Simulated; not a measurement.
Input (MP2/STO-3G):

Input:
```yaml
crystal:
  periodic: [false, false, false]
  atoms:
    - {symbol: C, position_ang: [-0.11297246, -0.82618696, -0.93497238]}
    - {symbol: S, position_ang: [-0.00494597, -0.01071399, 0.86956393]}
    - {symbol: C, position_ang: [-0.02158301, 0.64831402, -0.84621075]}
    - {symbol: H, position_ang: [0.92219812, -1.19358984, -1.06328472]}
    - {symbol: H, position_ang: [0.88672315, 1.20370038, -1.10909744]}
    - {symbol: H, position_ang: [-0.92245285, 1.22855104, -1.05354184]}
basis:
  gaussian:
    orbitals: STO-3G
total_charge: -1
magnetization: {spin_polarized: false}
correlation: {method: mp2, electrons: outside_noble_gas}
```

Problem. What final total energy does it give?

Solution. -469.56922 Eh.
